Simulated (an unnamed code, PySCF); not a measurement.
Species: CHCl$_{3}$, charge 0, singlet. CHCl3 (SMILES C(Cl)(Cl)Cl).
B3LYP-D3(BJ)/def2-TZVP minimum from the unnamed code:
```
C
H 1 1.0815
Cl 1 1.7758 2 107.69
Cl 1 1.7758 2 107.69 3 120.00
Cl 1 1.7758 2 107.69 3 -120.00
```
Charge 0, spin multiplicity 1.

Property: enthalpy of formation at 298 K (by atomisation, with ideal-gas terms from PySCF's Hessian at B3LYP-D3(BJ)/def2-TZVP and the atoms' measured values of the G2/97 table; no spin-orbit terms), in kcal/mol. Open shells are spin-unrestricted; no spin-orbit coupling. CBS(X,Y): correlation extrapolated as X^-3, Hartree-Fock from the larger set (Q,5: extrapolated as (X+1)exp(-9√X)). A bracket is a step between two methods taken in the basis named. Functionals run without relativity, which enters their misses. 'core' is core correlation in cc-pwCVTZ (1s frozen past Ne), 'X2C' scalar relativity in cc-pVTZ-DK, both at CCSD(T). For partners of very few electrons the exact lower level stands in for a higher one.

Measured: -24.7 kcal/mol, -103.5 kJ/mol (Active Thermochemical Tables 1.112 (ions: stationary electron), as tabulated in the package chemicals); atomic spin-orbit terms, which the calculations lack, would raise the computed values.

Task: How far off this value is PBE/def2-TZVPD (unnamed code), in which direction, and which of these levels come nearer: r2SCAN/def2-TZVPD, B3LYP/def2-TZVPD, PBE0/def2-TZVPD, wB97M-V/def2-TZVPD, CCSD(T)/CBS(cc-pV(Q+d)Z,cc-pV(5+d)Z) + core + X2C?

Result: PBE gives -40.7 kcal/mol, 16.0 kcal/mol below it. Errors of the others: r2SCAN/def2-TZVPD (unnamed code) -4.5; B3LYP/def2-TZVPD (unnamed code) 10.8; PBE0/def2-TZVPD (unnamed code) -4.6; wB97M-V/def2-TZVPD (unnamed code) -3.6; CCSD(T)/CBS(cc-pV(Q+d)Z,cc-pV(5+d)Z) + core + X2C (unnamed code) -2.7; CCSD(T)/CBS(cc-pV(Q+d)Z,cc-pV(5+d)Z) + [CCSDT(Q) - CCSD(T)]/cc-pV(D+d)Z + core + X2C (unnamed code) -3.1 kcal/mol. Nearer than PBE: r2SCAN/def2-TZVPD, B3LYP/def2-TZVPD, PBE0/def2-TZVPD, wB97M-V/def2-TZVPD, CCSD(T)/CBS(cc-pV(Q+d)Z,cc-pV(5+d)Z) + core + X2C, CCSD(T)/CBS(cc-pV(Q+d)Z,cc-pV(5+d)Z) + [CCSDT(Q) - CCSD(T)]/cc-pV(D+d)Z + core + X2C. Most of the highest level's miss comes from the atomic spin-orbit terms left out here, chiefly those of the three chlorine atoms. With them, PBE and B3LYP would miss by about the same amount, in opposite directions, so B3LYP's lead over PBE rests on their absence.
